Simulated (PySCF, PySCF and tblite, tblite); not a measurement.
# C₄H₈O: conformers and averaged spectra, part 2 of 4

PySCF and tblite. Atoms count from 0.

### 10 Single-point energy, conformer 1: PBE0/def2-TZVP in chloroform

The job: settings as JSON, then the geometry in Å.

```
{"job": {"xc": "PBE0", "basis": "def2-TZVP", "solvent": "chloroform", "kind": "sp"}, "charge": 0, "multiplicity": 1}
C      1.436244     0.510095    -0.246328
C      0.499537    -0.176271     0.736043
C     -0.735694    -0.776544     0.069266
C     -1.651400     0.266402    -0.509656
O     -2.148551     0.225135    -1.601935
H      1.793377    -0.194861    -1.013560
H      2.317970     0.926812     0.262760
H      0.935898     1.338663    -0.773560
H      1.037187    -0.973660     1.273701
H      0.178202     0.541738     1.511627
H     -0.474335    -1.487769    -0.730080
H     -1.330517    -1.328019     0.821138
H     -1.862306     1.128765     0.182855
```

Standard output:

```text
coarse grid: 10392 points
cycle   1  E = -232.1671596144  dE =  4.397e-01  |g| = 7.614e-01  |ddm| = 2.477e+00
cycle   2  E = -231.8817955238  dE =  2.854e-01  |g| = 1.450e+00  |ddm| = 2.900e+00
cycle   3  E = -232.2781935041  dE = -3.964e-01  |g| = 1.388e-01  |ddm| = 2.328e+00
cycle   4  E = -232.2822870216  dE = -4.094e-03  |g| = 5.217e-02  |ddm| = 1.215e-01
cycle   5  E = -232.2829172028  dE = -6.302e-04  |g| = 7.585e-03  |ddm| = 3.903e-02
cycle   6  E = -232.2829286372  dE = -1.143e-05  |g| = 2.691e-03  |ddm| = 5.498e-03
cycle   7  E = -232.2829301127  dE = -1.475e-06  |g| = 6.748e-04  |ddm| = 4.090e-03
final grid: 99016 points
cycle   8  E = -232.2736089597  dE = -3.862e-05  |g| = 1.117e-02  |ddm| = 5.271e-02
cycle   9  E = -232.2735563049  dE =  5.265e-05  |g| = 2.013e-02  |ddm| = 1.966e-02
cycle  10  E = -232.2736330656  dE = -7.676e-05  |g| = 1.954e-03  |ddm| = 1.504e-02
cycle  11  E = -232.2736338427  dE = -7.772e-07  |g| = 2.185e-04  |ddm| = 1.752e-03
cycle  12  E = -232.2736338541  dE = -1.134e-08  |g| = 6.205e-05  |ddm| = 2.029e-04
cycle  13  E = -232.2736338549  dE = -8.324e-10  |g| = 1.758e-05  |ddm| = 7.592e-05
converged SCF energy = -232.2736338549
```

Wall time 8.4 s (1 thread of Arm Neoverse V2, shared host); peak memory 0.86 GiB.

Key values: HOMO -7.40 eV, LUMO -0.66 eV; dipole 3.56 D.

### 11 Shieldings, conformer 2: wB97X-D/pcSseg-1 in chloroform

The job: settings as JSON, then the geometry in Å.

```
{"job": {"xc": "wB97X-D", "basis": "pcSseg-1", "solvent": "chloroform", "kind": "nmr", "pop": false}, "charge": 0, "multiplicity": 1}
C      1.782186    -0.212651    -0.209183
C      0.439158     0.312104     0.270635
C     -0.735913    -0.230549    -0.538190
C     -2.068766     0.224334    -0.014927
O     -2.951708     0.690887    -0.682233
H      1.964179     0.058580    -1.261082
H      1.829716    -1.311300    -0.139224
H      2.610284     0.196482     0.388718
H      0.297622     0.054335     1.335185
H      0.431881     1.414726     0.224269
H     -0.670395     0.046875    -1.601967
H     -0.732536    -1.336498    -0.485563
H     -2.200095     0.093163     1.094740
```

Standard output:

```text
coarse grid: 10392 points
cycle   1  E = -232.1947860104  dE =  5.951e-01  |g| = 7.861e-01  |ddm| = 2.947e+00
cycle   2  E = -232.0803314191  dE =  1.145e-01  |g| = 1.164e+00  |ddm| = 1.243e+00
cycle   3  E = -232.3169078085  dE = -2.366e-01  |g| = 4.525e-02  |ddm| = 7.660e-01
cycle   4  E = -232.3173678500  dE = -4.600e-04  |g| = 2.808e-02  |ddm| = 5.196e-02
cycle   5  E = -232.3175576085  dE = -1.898e-04  |g| = 5.711e-03  |ddm| = 2.634e-02
cycle   6  E = -232.3175679547  dE = -1.035e-05  |g| = 1.638e-03  |ddm| = 8.761e-03
cycle   7  E = -232.3175689986  dE = -1.044e-06  |g| = 5.709e-04  |ddm| = 3.952e-03
final grid: 99016 points
cycle   8  E = -232.3592936376  dE = -1.495e-04  |g| = 3.309e-03  |ddm| = 3.361e-02
cycle   9  E = -232.3592963605  dE = -2.723e-06  |g| = 2.153e-03  |ddm| = 7.285e-03
cycle  10  E = -232.3592972578  dE = -8.973e-07  |g| = 8.179e-04  |ddm| = 1.589e-03
cycle  11  E = -232.3592973734  dE = -1.156e-07  |g| = 3.888e-04  |ddm| = 1.236e-03
cycle  12  E = -232.3592974059  dE = -3.252e-08  |g| = 5.449e-05  |ddm| = 2.849e-04
cycle  13  E = -232.3592974071  dE = -1.235e-09  |g| = 1.513e-05  |ddm| = 1.554e-04
cycle  14  E = -232.3592974072  dE = -9.493e-11  |g| = 4.849e-06  |ddm| = 3.052e-05
converged SCF energy = -232.3592974072

GIAO shielding tensors (ppm)
atom      isotropic    diamagn.    paramagn.     s11        s22        s33       span
  0 C      168.842     245.845     -77.003    158.890    162.748    184.888     25.998
  1 C      165.997     248.448     -82.451    160.976    167.330    169.685      8.709
  2 C      134.686     251.254    -116.568    109.904    126.678    167.477     57.573
  3 C      -27.966     248.452    -276.418   -120.945    -51.970     89.016    209.961
  4 O     -329.972     397.504    -727.476   -919.743   -417.633    347.459   1267.201
  5 H       30.325      29.353       0.972     26.101     28.507     36.366     10.264
  6 H       30.387      29.471       0.917     26.577     28.287     36.299      9.722
  7 H       30.016      28.329       1.686     25.710     27.341     36.996     11.286
  8 H       29.596      31.595      -1.999     25.493     27.762     35.533     10.040
  9 H       30.120      31.378      -1.258     25.778     28.711     35.872     10.095
 10 H       29.415      31.618      -2.203     26.287     29.121     32.836      6.549
 11 H       29.208      30.781      -1.572     26.554     27.970     33.102      6.548
 12 H       21.734      27.839      -6.105     19.478     20.202     25.520      6.042
```

Wall time 10 s (1 thread of Arm Neoverse V2, shared host); peak memory 0.75 GiB.

Key values: HOMO -9.34 eV, LUMO 1.30 eV; dipole 3.56 D.

### 12 Single-point energy, conformer 2: PBE0/def2-TZVP in chloroform

Changed since step 11:

```diff
@@ -1,2 +1,2 @@
-{"job": {"xc": "wB97X-D", "basis": "pcSseg-1", "solvent": "chloroform", "kind": "nmr", "pop": false}, "charge": 0, "multiplicity": 1}
+{"job": {"xc": "PBE0", "basis": "def2-TZVP", "solvent": "chloroform", "kind": "sp"}, "charge": 0, "multiplicity": 1}
 C      1.782186    -0.212651    -0.209183
```

Standard output:

```text
coarse grid: 10392 points
cycle   1  E = -232.1678709622  dE =  4.397e-01  |g| = 7.622e-01  |ddm| = 2.471e+00
cycle   2  E = -231.8790993063  dE =  2.888e-01  |g| = 1.456e+00  |ddm| = 3.047e+00
cycle   3  E = -232.2793381982  dE = -4.002e-01  |g| = 1.350e-01  |ddm| = 2.437e+00
cycle   4  E = -232.2832076128  dE = -3.869e-03  |g| = 5.169e-02  |ddm| = 1.212e-01
cycle   5  E = -232.2838216245  dE = -6.140e-04  |g| = 8.810e-03  |ddm| = 3.948e-02
cycle   6  E = -232.2838379551  dE = -1.633e-05  |g| = 2.825e-03  |ddm| = 7.127e-03
cycle   7  E = -232.2838395839  dE = -1.629e-06  |g| = 6.108e-04  |ddm| = 4.735e-03
final grid: 99016 points
cycle   8  E = -232.2737802101  dE = -4.513e-05  |g| = 1.073e-02  |ddm| = 5.169e-02
cycle   9  E = -232.2737343183  dE =  4.589e-05  |g| = 1.896e-02  |ddm| = 1.872e-02
cycle  10  E = -232.2738025594  dE = -6.824e-05  |g| = 2.035e-03  |ddm| = 1.460e-02
cycle  11  E = -232.2738033940  dE = -8.346e-07  |g| = 2.156e-04  |ddm| = 1.956e-03
cycle  12  E = -232.2738034042  dE = -1.023e-08  |g| = 8.783e-05  |ddm| = 2.236e-04
cycle  13  E = -232.2738034060  dE = -1.793e-09  |g| = 1.381e-05  |ddm| = 1.042e-04
cycle  14  E = -232.2738034060  dE = -4.286e-11  |g| = 3.093e-06  |ddm| = 1.340e-05
converged SCF energy = -232.2738034060
```

It took 8.7 s on 1 thread of Arm Neoverse V2, shared host; peak memory 0.85 GiB.

Key values: HOMO -7.41 eV, LUMO -0.65 eV; dipole 3.55 D.

### 13 Shieldings, conformer 3: wB97X-D/pcSseg-1 in chloroform

The job: settings as JSON, then the geometry in Å.

```
{"job": {"xc": "wB97X-D", "basis": "pcSseg-1", "solvent": "chloroform", "kind": "nmr", "pop": false}, "charge": 0, "multiplicity": 1}
C     -1.796121     0.148699    -0.050395
C     -0.340170     0.558887    -0.194252
C      0.629877    -0.547529     0.177313
C      2.078258    -0.171518     0.054915
O      2.477941     0.904192    -0.302493
H     -2.473051     0.972252    -0.323148
H     -2.032232    -0.144608     0.985623
H     -2.040123    -0.709099    -0.698216
H     -0.132235     0.880691    -1.227674
H     -0.126751     1.441423     0.430560
H      0.472870    -0.897765     1.215760
H      0.475413    -1.453107    -0.440703
H      2.800349    -0.986172     0.330309
```

Standard output:

```text
coarse grid: 10392 points
cycle   1  E = -232.1947782066  dE =  6.067e-01  |g| = 7.875e-01  |ddm| = 2.959e+00
cycle   2  E = -232.0792268199  dE =  1.156e-01  |g| = 1.169e+00  |ddm| = 1.413e+00
cycle   3  E = -232.3179947539  dE = -2.388e-01  |g| = 4.435e-02  |ddm| = 8.855e-01
cycle   4  E = -232.3184371034  dE = -4.423e-04  |g| = 2.738e-02  |ddm| = 5.164e-02
cycle   5  E = -232.3186174225  dE = -1.803e-04  |g| = 5.593e-03  |ddm| = 2.701e-02
cycle   6  E = -232.3186274171  dE = -9.995e-06  |g| = 1.515e-03  |ddm| = 9.238e-03
final grid: 99016 points
cycle   7  E = -232.3614279641  dE = -1.512e-04  |g| = 3.818e-03  |ddm| = 3.622e-02
cycle   8  E = -232.3614312957  dE = -3.332e-06  |g| = 2.663e-03  |ddm| = 7.887e-03
cycle   9  E = -232.3614329698  dE = -1.674e-06  |g| = 4.412e-04  |ddm| = 2.417e-03
cycle  10  E = -232.3614330452  dE = -7.531e-08  |g| = 2.914e-04  |ddm| = 1.127e-03
cycle  11  E = -232.3614330599  dE = -1.471e-08  |g| = 4.428e-05  |ddm| = 2.929e-04
cycle  12  E = -232.3614330611  dE = -1.272e-09  |g| = 1.551e-05  |ddm| = 1.570e-04
cycle  13  E = -232.3614330612  dE = -8.265e-11  |g| = 5.165e-06  |ddm| = 3.377e-05
converged SCF energy = -232.3614330612

GIAO shielding tensors (ppm)
atom      isotropic    diamagn.    paramagn.     s11        s22        s33       span
  0 C      170.228     245.964     -75.737    160.892    164.094    185.697     24.805
  1 C      168.186     247.641     -79.454    165.948    166.484    172.127      6.179
  2 C      134.642     253.604    -118.962    102.160    124.521    177.245     75.084
  3 C      -26.833     246.068    -272.901   -124.577    -51.444     95.524    220.101
  4 O     -316.297     402.521    -718.818   -915.056   -420.558    386.723   1301.779
  5 H       30.113      28.398       1.716     25.444     27.691     37.206     11.762
  6 H       30.537      29.613       0.924     26.562     28.438     36.611     10.049
  7 H       30.529      29.596       0.933     26.556     28.421     36.609     10.053
  8 H       30.040      31.771      -1.731     25.315     29.182     35.623     10.308
  9 H       30.029      31.796      -1.767     25.281     29.201     35.606     10.325
 10 H       28.986      31.517      -2.531     25.995     27.892     33.069      7.074
 11 H       28.969      31.486      -2.517     25.976     27.872     33.059      7.083
 12 H       21.535      26.105      -4.570     19.643     19.684     25.278      5.635
```

Run time: 10 s. Hardware: 1 thread of Arm Neoverse V2, shared host; peak memory 0.77 GiB.

This run: HOMO -9.37 eV, LUMO 1.43 eV; dipole 3.30 D.

### 14 Single-point energy, conformer 3: PBE0/def2-TZVP in chloroform

Changed since step 13:

```diff
@@ -1,2 +1,2 @@
-{"job": {"xc": "wB97X-D", "basis": "pcSseg-1", "solvent": "chloroform", "kind": "nmr", "pop": false}, "charge": 0, "multiplicity": 1}
+{"job": {"xc": "PBE0", "basis": "def2-TZVP", "solvent": "chloroform", "kind": "sp"}, "charge": 0, "multiplicity": 1}
 C     -1.796121     0.148699    -0.050395
```

Standard output:

```text
coarse grid: 10392 points
cycle   1  E = -232.1661238455  dE =  4.509e-01  |g| = 7.683e-01  |ddm| = 2.483e+00
cycle   2  E = -231.8658823977  dE =  3.002e-01  |g| = 1.475e+00  |ddm| = 3.416e+00
cycle   3  E = -232.2806522939  dE = -4.148e-01  |g| = 1.317e-01  |ddm| = 2.810e+00
cycle   4  E = -232.2842397623  dE = -3.587e-03  |g| = 5.282e-02  |ddm| = 1.182e-01
cycle   5  E = -232.2848819595  dE = -6.422e-04  |g| = 8.077e-03  |ddm| = 4.136e-02
cycle   6  E = -232.2848953416  dE = -1.338e-05  |g| = 2.780e-03  |ddm| = 6.059e-03
cycle   7  E = -232.2848969384  dE = -1.597e-06  |g| = 6.002e-04  |ddm| = 4.738e-03
final grid: 99016 points
cycle   8  E = -232.2750072440  dE = -4.386e-05  |g| = 1.077e-02  |ddm| = 5.122e-02
cycle   9  E = -232.2749629087  dE =  4.434e-05  |g| = 1.883e-02  |ddm| = 2.166e-02
cycle  10  E = -232.2750295069  dE = -6.660e-05  |g| = 2.035e-03  |ddm| = 1.620e-02
cycle  11  E = -232.2750303580  dE = -8.511e-07  |g| = 2.074e-04  |ddm| = 1.949e-03
cycle  12  E = -232.2750303678  dE = -9.776e-09  |g| = 7.294e-05  |ddm| = 2.019e-04
cycle  13  E = -232.2750303690  dE = -1.224e-09  |g| = 1.483e-05  |ddm| = 8.367e-05
cycle  14  E = -232.2750303691  dE = -5.065e-11  |g| = 2.354e-06  |ddm| = 1.532e-05
converged SCF energy = -232.2750303691
```

It took 8.8 s on 1 thread of Arm Neoverse V2, shared host; peak memory 0.85 GiB.

This run: HOMO -7.43 eV, LUMO -0.53 eV; dipole 3.25 D.

### 15 Shieldings, conformer 4: wB97X-D/pcSseg-1 in chloroform

The job: settings as JSON, then the geometry in Å.

```
{"job": {"xc": "wB97X-D", "basis": "pcSseg-1", "solvent": "chloroform", "kind": "nmr", "pop": false}, "charge": 0, "multiplicity": 1}
C     -1.534037    -0.182525     0.320546
C     -0.499546     0.503695    -0.559617
C      0.896017     0.525037     0.043712
C      1.586990    -0.808943     0.088983
O      1.146168    -1.830542    -0.366513
H     -1.268380    -1.235853     0.491373
H     -2.529983    -0.160371    -0.146968
H     -1.617263     0.313447     1.301677
H     -0.450501    -0.005661    -1.536039
H     -0.811807     1.540863    -0.763851
H      1.572753     1.196719    -0.518136
H      0.895805     0.933733     1.072095
H      2.596735    -0.794686     0.581068
```

Standard output:

```text
coarse grid: 10392 points
cycle   1  E = -232.1948558440  dE =  6.029e-01  |g| = 7.874e-01  |ddm| = 2.946e+00
cycle   2  E = -232.0786770506  dE =  1.162e-01  |g| = 1.169e+00  |ddm| = 1.349e+00
cycle   3  E = -232.3181310634  dE = -2.395e-01  |g| = 4.583e-02  |ddm| = 8.471e-01
cycle   4  E = -232.3185957859  dE = -4.647e-04  |g| = 2.813e-02  |ddm| = 5.261e-02
cycle   5  E = -232.3187859573  dE = -1.902e-04  |g| = 5.427e-03  |ddm| = 2.667e-02
cycle   6  E = -232.3187956311  dE = -9.674e-06  |g| = 1.437e-03  |ddm| = 9.388e-03
final grid: 99016 points
cycle   7  E = -232.3607684234  dE = -1.896e-04  |g| = 3.868e-03  |ddm| = 3.660e-02
cycle   8  E = -232.3607721678  dE = -3.744e-06  |g| = 2.642e-03  |ddm| = 7.666e-03
cycle   9  E = -232.3607736262  dE = -1.458e-06  |g| = 7.629e-04  |ddm| = 2.629e-03
cycle  10  E = -232.3607737567  dE = -1.305e-07  |g| = 5.203e-04  |ddm| = 1.014e-03
cycle  11  E = -232.3607738048  dE = -4.810e-08  |g| = 4.969e-05  |ddm| = 4.606e-04
cycle  12  E = -232.3607738066  dE = -1.820e-09  |g| = 1.715e-05  |ddm| = 1.837e-04
cycle  13  E = -232.3607738068  dE = -1.188e-10  |g| = 5.470e-06  |ddm| = 4.266e-05
converged SCF energy = -232.3607738068

GIAO shielding tensors (ppm)
atom      isotropic    diamagn.    paramagn.     s11        s22        s33       span
  0 C      170.017     247.707     -77.690    155.806    168.806    185.438     29.631
  1 C      168.111     246.776     -78.665    160.110    168.166    176.056     15.947
  2 C      136.500     253.595    -117.095    104.015    136.250    169.236     65.220
  3 C      -27.044     247.332    -274.377   -123.749    -52.575     95.190    218.938
  4 O     -316.806     403.568    -720.374   -916.887   -421.644    388.114   1305.001
  5 H       30.116      30.804      -0.688     25.324     29.721     35.303      9.979
  6 H       30.324      28.910       1.414     26.126     27.477     37.369     11.243
  7 H       30.781      30.177       0.604     26.700     28.790     36.854     10.153
  8 H       29.649      31.207      -1.558     26.251     27.695     35.001      8.750
  9 H       30.225      30.473      -0.247     24.938     28.869     36.869     11.930
 10 H       28.777      30.148      -1.370     25.122     27.241     33.969      8.847
 11 H       28.979      31.398      -2.419     25.674     28.347     32.917      7.243
 12 H       21.569      26.656      -5.087     19.638     19.919     25.148      5.511
```

Wall time 10 s (1 thread of Arm Neoverse V2, shared host); peak memory 0.77 GiB.

This run: HOMO -9.34 eV, LUMO 1.41 eV; dipole 3.29 D.

### 16 Single-point energy, conformer 4: PBE0/def2-TZVP in chloroform

Changed since step 15:

```diff
@@ -1,2 +1,2 @@
-{"job": {"xc": "wB97X-D", "basis": "pcSseg-1", "solvent": "chloroform", "kind": "nmr", "pop": false}, "charge": 0, "multiplicity": 1}
+{"job": {"xc": "PBE0", "basis": "def2-TZVP", "solvent": "chloroform", "kind": "sp"}, "charge": 0, "multiplicity": 1}
 C     -1.534037    -0.182525     0.320546
```

Standard output:

```text
coarse grid: 10392 points
cycle   1  E = -232.1642872909  dE =  4.485e-01  |g| = 7.685e-01  |ddm| = 2.499e+00
cycle   2  E = -231.8608321695  dE =  3.035e-01  |g| = 1.478e+00  |ddm| = 3.066e+00
cycle   3  E = -232.2789361824  dE = -4.181e-01  |g| = 1.334e-01  |ddm| = 2.541e+00
cycle   4  E = -232.2825600676  dE = -3.624e-03  |g| = 5.471e-02  |ddm| = 1.212e-01
cycle   5  E = -232.2832491747  dE = -6.891e-04  |g| = 7.445e-03  |ddm| = 4.372e-02
cycle   6  E = -232.2832603254  dE = -1.115e-05  |g| = 2.480e-03  |ddm| = 5.833e-03
cycle   7  E = -232.2832615545  dE = -1.229e-06  |g| = 6.968e-04  |ddm| = 3.663e-03
final grid: 99016 points
cycle   8  E = -232.2740751196  dE = -4.918e-05  |g| = 1.095e-02  |ddm| = 5.096e-02
cycle   9  E = -232.2740287917  dE =  4.633e-05  |g| = 1.922e-02  |ddm| = 2.212e-02
cycle  10  E = -232.2740984466  dE = -6.965e-05  |g| = 2.079e-03  |ddm| = 1.520e-02
cycle  11  E = -232.2740993281  dE = -8.814e-07  |g| = 2.345e-04  |ddm| = 1.945e-03
cycle  12  E = -232.2740993410  dE = -1.295e-08  |g| = 6.520e-05  |ddm| = 2.879e-04
cycle  13  E = -232.2740993419  dE = -9.169e-10  |g| = 1.917e-05  |ddm| = 6.359e-05
converged SCF energy = -232.2740993419
```

It took 8.2 s on 1 thread of Arm Neoverse V2, shared host; peak memory 0.85 GiB.

Key values: HOMO -7.39 eV, LUMO -0.55 eV; dipole 3.26 D.

### 17 Shieldings, conformer 5: wB97X-D/pcSseg-1 in chloroform

The job: settings as JSON, then the geometry in Å.

```
{"job": {"xc": "wB97X-D", "basis": "pcSseg-1", "solvent": "chloroform", "kind": "nmr", "pop": false}, "charge": 0, "multiplicity": 1}
C     -1.406725    -0.314060     0.599054
C     -0.610675    -0.008736    -0.662170
C      0.750817     0.651410    -0.418791
C      1.742220    -0.237885     0.278295
O      2.830280    -0.515377    -0.150837
H     -2.394355    -0.729892     0.349492
H     -1.571875     0.596899     1.196862
H     -0.901663    -1.046667     1.246957
H     -0.464018    -0.932082    -1.248286
H     -1.198987     0.662406    -1.308572
H      1.210836     0.978386    -1.363229
H      0.609489     1.546936     0.215482
H      1.404657    -0.651339     1.265746
```

Standard output:

```text
coarse grid: 10392 points
cycle   1  E = -232.1908061493  dE =  5.908e-01  |g| = 7.848e-01  |ddm| = 2.936e+00
cycle   2  E = -232.0769550932  dE =  1.139e-01  |g| = 1.163e+00  |ddm| = 1.186e+00
cycle   3  E = -232.3124473825  dE = -2.355e-01  |g| = 4.674e-02  |ddm| = 7.282e-01
cycle   4  E = -232.3129289827  dE = -4.816e-04  |g| = 2.861e-02  |ddm| = 5.290e-02
cycle   5  E = -232.3131264219  dE = -1.974e-04  |g| = 5.624e-03  |ddm| = 2.587e-02
cycle   6  E = -232.3131364941  dE = -1.007e-05  |g| = 1.553e-03  |ddm| = 8.655e-03
cycle   7  E = -232.3131374340  dE = -9.399e-07  |g| = 5.834e-04  |ddm| = 3.619e-03
final grid: 99016 points
cycle   8  E = -232.3574622037  dE = -1.410e-04  |g| = 4.043e-03  |ddm| = 3.447e-02
cycle   9  E = -232.3574654765  dE = -3.273e-06  |g| = 2.937e-03  |ddm| = 7.856e-03
cycle  10  E = -232.3574674500  dE = -1.973e-06  |g| = 4.252e-04  |ddm| = 2.065e-03
cycle  11  E = -232.3574674987  dE = -4.877e-08  |g| = 3.053e-04  |ddm| = 1.087e-03
cycle  12  E = -232.3574675162  dE = -1.752e-08  |g| = 6.318e-05  |ddm| = 1.922e-04
cycle  13  E = -232.3574675173  dE = -1.053e-09  |g| = 1.707e-05  |ddm| = 1.236e-04
cycle  14  E = -232.3574675174  dE = -1.058e-10  |g| = 4.265e-06  |ddm| = 3.399e-05
converged SCF energy = -232.3574675174

GIAO shielding tensors (ppm)
atom      isotropic    diamagn.    paramagn.     s11        s22        s33       span
  0 C      170.251     247.590     -77.340    156.585    170.970    183.197     26.612
  1 C      164.339     246.702     -82.363    155.464    165.218    172.334     16.871
  2 C      136.660     250.438    -113.779    121.325    130.209    158.445     37.120
  3 C      -28.438     249.922    -278.360   -125.241    -61.150    101.077    226.318
  4 O     -341.053     397.886    -738.939   -956.575   -422.988    356.403   1312.978
  5 H       30.081      28.579       1.502     25.768     27.548     36.927     11.159
  6 H       30.210      29.885       0.325     26.470     28.258     35.902      9.432
  7 H       29.851      30.331      -0.479     25.629     28.040     35.885     10.256
  8 H       29.870      30.761      -0.891     25.263     28.911     35.436     10.174
  9 H       29.739      30.214      -0.475     24.562     28.784     35.872     11.310
 10 H       29.281      30.504      -1.223     26.019     28.103     33.721      7.702
 11 H       29.134      30.334      -1.200     26.100     28.383     32.919      6.819
 12 H       21.412      29.115      -7.703     18.751     20.097     25.388      6.637
```

Run time: 10 s. Hardware: 1 thread of Arm Neoverse V2, shared host; peak memory 0.77 GiB.

In short: HOMO -9.27 eV, LUMO 1.25 eV; dipole 3.60 D.

### 18 Single-point energy, conformer 5: PBE0/def2-TZVP in chloroform

Changed since step 17:

```diff
@@ -1,2 +1,2 @@
-{"job": {"xc": "wB97X-D", "basis": "pcSseg-1", "solvent": "chloroform", "kind": "nmr", "pop": false}, "charge": 0, "multiplicity": 1}
+{"job": {"xc": "PBE0", "basis": "def2-TZVP", "solvent": "chloroform", "kind": "sp"}, "charge": 0, "multiplicity": 1}
 C     -1.406725    -0.314060     0.599054
```

Standard output:

```text
coarse grid: 10392 points
cycle   1  E = -232.1655853127  dE =  4.340e-01  |g| = 7.604e-01  |ddm| = 2.475e+00
cycle   2  E = -231.8818610551  dE =  2.837e-01  |g| = 1.446e+00  |ddm| = 2.873e+00
cycle   3  E = -232.2762819463  dE = -3.944e-01  |g| = 1.384e-01  |ddm| = 2.303e+00
cycle   4  E = -232.2803650671  dE = -4.083e-03  |g| = 5.159e-02  |ddm| = 1.212e-01
cycle   5  E = -232.2809823115  dE = -6.172e-04  |g| = 7.686e-03  |ddm| = 3.853e-02
cycle   6  E = -232.2809938531  dE = -1.154e-05  |g| = 2.864e-03  |ddm| = 5.730e-03
cycle   7  E = -232.2809955550  dE = -1.702e-06  |g| = 6.372e-04  |ddm| = 4.139e-03
final grid: 99016 points
cycle   8  E = -232.2718521882  dE = -4.554e-05  |g| = 1.094e-02  |ddm| = 5.169e-02
cycle   9  E = -232.2718032480  dE =  4.894e-05  |g| = 1.947e-02  |ddm| = 1.897e-02
cycle  10  E = -232.2718754509  dE = -7.220e-05  |g| = 2.030e-03  |ddm| = 1.449e-02
cycle  11  E = -232.2718762770  dE = -8.261e-07  |g| = 2.339e-04  |ddm| = 1.871e-03
cycle  12  E = -232.2718762899  dE = -1.292e-08  |g| = 7.093e-05  |ddm| = 2.100e-04
cycle  13  E = -232.2718762911  dE = -1.104e-09  |g| = 1.959e-05  |ddm| = 7.986e-05
cycle  14  E = -232.2718762911  dE = -8.919e-11  |g| = 3.373e-06  |ddm| = 1.799e-05
converged SCF energy = -232.2718762911
```

Wall time 8.9 s (1 thread of Arm Neoverse V2, shared host); peak memory 0.85 GiB.

This run: HOMO -7.34 eV, LUMO -0.69 eV; dipole 3.59 D.

(Continued in part 3 of 4.)
